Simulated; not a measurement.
Write a Python script for the DFT code, driven from Python that makes a rigid torsion scan of C3H5S, SMILES S[C]1CC1. Use (for the species named): r2SCAN, def2-SVP basis, multiplicity 2.

```xyz
9

S     1.8190   -0.4225   -1.0333
C     0.0088   -0.1280   -1.0512
C    -0.6767   -0.6377    0.2092
C    -0.4331    0.8484    0.0303
H     2.0382   -0.2917    0.3518
H    -0.0317   -1.1199    0.9737
H    -1.7352   -0.9359    0.0585
H    -1.3488    1.4213   -0.2254
H     0.3594    1.2661    0.6864
```

Script `torsion.py`:
```python
'''Energy of C3H5S as one group turns about a bond.'''

import logging
import sys

import dft as az
from ase import Atoms

logging.basicConfig(stream=sys.stdout, format='%(name)s: %(message)s')
log = logging.getLogger('calc')
log.setLevel(logging.INFO)

atoms = Atoms(['S', 'C', 'C', 'C', 'H', 'H', 'H', 'H', 'H'], positions=[
    (1.819, -0.4225, -1.0333),
    (0.0088, -0.128, -1.0512),
    (-0.6767, -0.6377, 0.2092),
    (-0.4331, 0.8484, 0.0303),
    (2.0382, -0.2917, 0.3518),
    (-0.0317, -1.1199, 0.9737),
    (-1.7352, -0.9359, 0.0585),
    (-1.3488, 1.4213, -0.2254),
    (0.3594, 1.2661, 0.6864),
])

# start the scan from a relaxed geometry
first = (
    az.Crystal.molecule_from_ase(atoms).calculation()
    .basis(gaussian='def2-SVP')  # atom-centred Gaussian functions
    .functional('r2scan')
    .spin('collinear', total=1)  # two spin channels
    .relax(force_tolerance=0.02, max_steps=80)
)
atoms.positions = first.run(threads=1, pin='off').report['positions_ang']

start = atoms.get_dihedral(2, 1, 0, 4)
energies = {}
for turn in range(0, 360, 40):
    turned = atoms.copy()
    turned.set_dihedral(2, 1, 0, 4, start + turn, indices=[0, 4])
    calc = (
        az.Crystal.molecule_from_ase(turned).calculation()
        .basis(gaussian='def2-SVP')  # the orbital basis, by name
        .functional('r2scan')
        .spin('collinear', total=1)  # two spin channels
    )
    energies[round((start + turn) % 360)] = calc.run(threads=1, pin='off').report['free_energy_ev']
floor = min(energies.values())
log.info('dihedral C2-C1-S0-H4 (deg)   E - E(min) (kcal/mol)')
for angle, e in sorted(energies.items()):
    log.info(f'{angle:8d} {23.060548 * (e - floor):14.3f}  ' + '#' * int(30 * (e - floor) / max(max(energies.values()) - floor, 1e-9)))
```

```console
$ python torsion.py
calc: dihedral C2-C1-S0-H4 (deg)   E - E(min) (kcal/mol)
calc:       13          2.791  ##########
calc:       53          0.705  ##
calc:       93          3.599  ##############
calc:      133          7.514  #############################
calc:      173          3.117  ############
calc:      213          0.000
calc:      253          2.441  #########
calc:      293          7.556  #############################
calc:      333          7.644  ##############################
```

Notes:
- The scan is rigid and the energies are electronic, in a modest basis. With rigid groups the curve can differ much from the relaxed path, the start wasn't checked as a minimum of this torsion, and equivalent turns needn't return to the same energy.
- The whole script took 4 min on 1 thread of Arm Neoverse V1 (shared host), peak memory 0.26 GiB.
